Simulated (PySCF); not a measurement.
# NClO (nitrosyl chloride) at FCI/STO-3G

Aim: the energy change on altering one bond length of NClO (nitrosyl chloride) at FCI/STO-3G, from 2 runs. 

Program for the calculation: PySCF 2.14.0.

20 further runs of the same task are left out: 11 that didn't finish, 9 set aside as unsound or not needed.

## Step 1: Starting point

NClO: 3 atoms, total charge 0, spin state singlet. SMILES: `O=NCl`. The coordinates come from a GFN2-xTB relaxation.

Bond lengths: O1–N2 1.163 Å, N2–Cl3 1.793 Å. Angles: O1–N2–Cl3 115.6°.

## Step 2: A single-point energy at FCI/STO-3G

Input file job.py:

```python
from pyscf import gto, scf, mcscf

mol = gto.M(
    atom='''
O      1.881128    -0.616126     0.968768
N      0.011074    -1.041976    -0.105957
Cl    -1.892202     1.658121    -0.862811
''',
    unit='bohr',
    verbose=3,
    charge=0,
    basis='sto-3g',
    max_memory=1860,
)

hf = scf.RHF(mol)
hf.conv_tol = 1e-10
hf.kernel()
if not hf.converged:
    hf = hf.newton().run(hf.mo_coeff, hf.mo_occ)

cas = mcscf.CASCI(hf, hf.mo_coeff.shape[-1] - 7, (mol.nelec[0] - 7, mol.nelec[1] - 7))  # full CI above the frozen core
cas.fix_spin_(ss=0.0)
cas.kernel()
e_final = cas.e_tot
print(f'total energy: {e_final:.8f} hartree')
```

On the command line:

```console
$ OMP_NUM_THREADS=1 python job.py
```

The program printed:

```text
converged SCF energy = -582.066509286744
CASCI E = -582.235386906767  E(CI) = -72.2708315462550  S^2 = 0.0000000
total energy: -582.23538691 hartree
```

It took 1.6 s on 1 thread of Intel Xeon Platinum 8259CL at 2.50GHz (Skylake/Cascade Lake), shared host; peak memory 0.13 GiB.

## Step 3: The distorted shape at the same level

Input file job.py:

```python
from pyscf import gto, scf, mcscf

system = gto.M(
    atom='O 1.499018 -1.040431 0.712898; N 0.509428 -1.265781 0.144178; Cl -1.001310 0.877440 -0.456580',
    max_memory=1860,
    charge=0,
    basis='sto-3g',
    verbose=3,
)

hf = scf.RHF(system)
hf.conv_tol = 1e-10
hf.kernel()
if not hf.converged:
    hf = hf.newton().run(hf.mo_coeff, hf.mo_occ)

cas = mcscf.CASCI(hf, hf.mo_coeff.shape[-1] - 7, (system.nelec[0] - 7, system.nelec[1] - 7))  # full CI above the frozen core
cas.fix_spin_(ss=0.0)
cas.kernel()
e_tot = cas.e_tot
print('E(%s) = %.9f' % ('FCI', e_tot))
```

On the command line:

```console
$ OMP_NUM_THREADS=1 python job.py
```

The program printed:

```text
converged SCF energy = -581.973400309749
CASCI E = -582.219934959973  E(CI) = -66.6253157551835  S^2 = 0.0000000
E(FCI) = -582.219934960
```

Wall time 2.4 s (1 thread of Intel Xeon Platinum 8259CL at 2.50GHz (Skylake/Cascade Lake), shared host); peak memory 0.13 GiB.

## Step 4: Outcome

Level: FCI/STO-3G, 7 core orbitals frozen.

```
                                                          quantity          value
                                         first shape: total energy  -582.23539 Eh
                 first shape: dipole moment (Hartree–Fock density)         1.36 D
                  first shape: HOMO energy (Hartree–Fock orbitals)       -9.80 eV
                  first shape: LUMO energy (Hartree–Fock orbitals)        4.31 eV
                first shape: HOMO–LUMO gap (Hartree–Fock orbitals)       14.11 eV
          first shape: correlation energy (7 core orbitals frozen)     -168.9 mEh
                                     distorted shape: total energy  -582.21993 Eh
             distorted shape: dipole moment (Hartree–Fock density)         5.58 D
              distorted shape: HOMO energy (Hartree–Fock orbitals)       -7.23 eV
              distorted shape: LUMO energy (Hartree–Fock orbitals)        0.33 eV
            distorted shape: HOMO–LUMO gap (Hartree–Fock orbitals)        7.55 eV
      distorted shape: correlation energy (7 core orbitals frozen)     -246.5 mEh
energy change with the N2–Cl3 bond stretched from 1.793 to 2.690 Å       0.420 eV
```

With the N2–Cl3 bond stretched from 1.793 to 2.690 Å the energy rises by 0.42 eV (40.6 kJ/mol). The first shape isn't relaxed at this level, so the change isn't measured from a minimum. The minimal basis adds a large error of its own. Mulliken charges (distorted shape) of the mean-field density run from -0.40 on Cl3 to +0.32 on N2; they depend strongly on the basis.
